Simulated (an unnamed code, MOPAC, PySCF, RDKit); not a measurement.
Complex: H2O (SMILES O) (first 3 atoms) with CH5N (SMILES CN); geometry from B3LYP-D3(BJ)/def2-TZVP.
(charge 0, multiplicity 1):
```xyz
10

O      0.036     0.487     0.461
H     -0.301     0.527     1.380
H     -0.521    -0.152     0.008
C      0.351    -0.383     3.823
N     -0.584     0.604     3.272
H      1.335    -0.223     3.382
H      0.024    -1.383     3.536
H      0.448    -0.353     4.914
H     -0.304     1.545     3.522
H     -1.518     0.465     3.637
```

```json
[
 {"level": "UFF", "interaction energy (kcal/mol)": "29.51", "minus MP2/CBS(aug-cc-pVDZ, aug-cc-pVTZ) + ΔCCSD(T)/aug-cc-pVDZ": "36.69", "cost": "-"},
 {"level": "AM1", "interaction energy (kcal/mol)": "-0.13", "minus MP2/CBS(aug-cc-pVDZ, aug-cc-pVTZ) + ΔCCSD(T)/aug-cc-pVDZ": "7.05", "cost": "-"},
 {"level": "PM7", "interaction energy (kcal/mol)": "-6.66", "minus MP2/CBS(aug-cc-pVDZ, aug-cc-pVTZ) + ΔCCSD(T)/aug-cc-pVDZ": "0.52", "cost": "-"},
 {"level": "HF/6-31G* (no counterpoise)", "interaction energy (kcal/mol)": "-6.63", "minus MP2/CBS(aug-cc-pVDZ, aug-cc-pVTZ) + ΔCCSD(T)/aug-cc-pVDZ": "0.55", "cost": "-"},
 {"level": "HF/aug-cc-pVTZ", "interaction energy (kcal/mol)": "-4.59", "minus MP2/CBS(aug-cc-pVDZ, aug-cc-pVTZ) + ΔCCSD(T)/aug-cc-pVDZ": "2.59", "cost": "-"},
 {"level": "revPBE-D4/def2-TZVPPD", "interaction energy (kcal/mol)": "-7.30", "minus MP2/CBS(aug-cc-pVDZ, aug-cc-pVTZ) + ΔCCSD(T)/aug-cc-pVDZ": "-0.12", "cost": "×0.9"},
 {"level": "B97M-V/def2-TZVPPD", "interaction energy (kcal/mol)": "-7.11", "minus MP2/CBS(aug-cc-pVDZ, aug-cc-pVTZ) + ΔCCSD(T)/aug-cc-pVDZ": "0.07", "cost": "×2"},
 {"level": "B3LYP/6-311+G** (no counterpoise)", "interaction energy (kcal/mol)": "-7.63", "minus MP2/CBS(aug-cc-pVDZ, aug-cc-pVTZ) + ΔCCSD(T)/aug-cc-pVDZ": "-0.45", "cost": "-"},
 {"level": "B3LYP-D3(BJ)/def2-TZVPPD", "interaction energy (kcal/mol)": "-7.79", "minus MP2/CBS(aug-cc-pVDZ, aug-cc-pVTZ) + ΔCCSD(T)/aug-cc-pVDZ": "-0.61", "cost": "×2"},
 {"level": "PBE0-D4/def2-TZVPPD", "interaction energy (kcal/mol)": "-7.99", "minus MP2/CBS(aug-cc-pVDZ, aug-cc-pVTZ) + ΔCCSD(T)/aug-cc-pVDZ": "-0.81", "cost": "×1"},
 {"level": "BHLYP/def2-TZVPPD", "interaction energy (kcal/mol)": "-6.87", "minus MP2/CBS(aug-cc-pVDZ, aug-cc-pVTZ) + ΔCCSD(T)/aug-cc-pVDZ": "0.31", "cost": "×1"},
 {"level": "BHLYP-D4/def2-TZVPPD", "interaction energy (kcal/mol)": "-7.69", "minus MP2/CBS(aug-cc-pVDZ, aug-cc-pVTZ) + ΔCCSD(T)/aug-cc-pVDZ": "-0.51", "cost": "×1"},
 {"level": "CAM-B3LYP-D4/def2-TZVPPD", "interaction energy (kcal/mol)": "-8.02", "minus MP2/CBS(aug-cc-pVDZ, aug-cc-pVTZ) + ΔCCSD(T)/aug-cc-pVDZ": "-0.84", "cost": "×2"},
 {"level": "wB97X-V/def2-TZVPPD", "interaction energy (kcal/mol)": "-7.40", "minus MP2/CBS(aug-cc-pVDZ, aug-cc-pVTZ) + ΔCCSD(T)/aug-cc-pVDZ": "-0.22", "cost": "×3"},
 {"level": "wB97M-V/def2-TZVPPD", "interaction energy (kcal/mol)": "-7.29", "minus MP2/CBS(aug-cc-pVDZ, aug-cc-pVTZ) + ΔCCSD(T)/aug-cc-pVDZ": "-0.11", "cost": "×3"},
 {"level": "B2PLYP/def2-TZVPPD", "interaction energy (kcal/mol)": "-6.81", "minus MP2/CBS(aug-cc-pVDZ, aug-cc-pVTZ) + ΔCCSD(T)/aug-cc-pVDZ": "0.37", "cost": "×2"},
 {"level": "MP2/6-31G*", "interaction energy (kcal/mol)": "-6.61", "minus MP2/CBS(aug-cc-pVDZ, aug-cc-pVTZ) + ΔCCSD(T)/aug-cc-pVDZ": "0.57", "cost": "-"},
 {"level": "MP2/aug-cc-pVDZ", "interaction energy (kcal/mol)": "-6.66", "minus MP2/CBS(aug-cc-pVDZ, aug-cc-pVTZ) + ΔCCSD(T)/aug-cc-pVDZ": "0.52", "cost": "-"},
 {"level": "MP2/aug-cc-pVTZ", "interaction energy (kcal/mol)": "-7.19", "minus MP2/CBS(aug-cc-pVDZ, aug-cc-pVTZ) + ΔCCSD(T)/aug-cc-pVDZ": "-0.01", "cost": "×0.5"},
 {"level": "MP2/CBS(aug-cc-pVDZ, aug-cc-pVTZ) + ΔCCSD(T)/aug-cc-pVDZ", "interaction energy (kcal/mol)": "-7.18", "minus MP2/CBS(aug-cc-pVDZ, aug-cc-pVTZ) + ΔCCSD(T)/aug-cc-pVDZ": "0.00", "cost": "×4"}
]
```

 The comparison column counts from a level with limits of its own.

The rows run from -8.02 (CAM-B3LYP-D4/def2-TZVPPD) to 29.51 kcal/mol (UFF). From aug-cc-pVDZ to aug-cc-pVTZ MP2 changes by -0.54. The dispersion term adds -0.82 in BHLYP-D4. The 5 functionals in def2-TZVPPD without D3 or D4 span 0.59, from wB97X-V to B2PLYP.

Interaction energies are E(AB) − E(A) − E(B) at the monomers' geometry in the complex; basis-set methods are counterpoise corrected. Rows marked so take none. RDKit's UFF carries no charges.

Correlated levels freeze the cores. CBS(a, b) extrapolates the correlation energy as X⁻³ and adds the Hartree–Fock energy of set b. Rows in 6-311+G**, 6-31G* carry no dispersion term and start afresh at each structure (6-31G* with six Cartesian d functions). MP2/6-31G* freezes PySCF's default core. The state that AM1, PM7 reach isn't checked; PM7 holds dispersion and hydrogen-bond terms.

Run with the unnamed code; MOPAC for AM1, PM7 (differences of heats of formation); PySCF for 6-311+G** rows, 6-31G* rows, the dispersion terms; RDKit for the force fields. Each number belongs to the level named beside it.

Costs are rough ratios of core time to PBE/def2-TZVPPD (about 11 s over the structures, on one shared machine); a dash marks a level with no comparable run of its own.
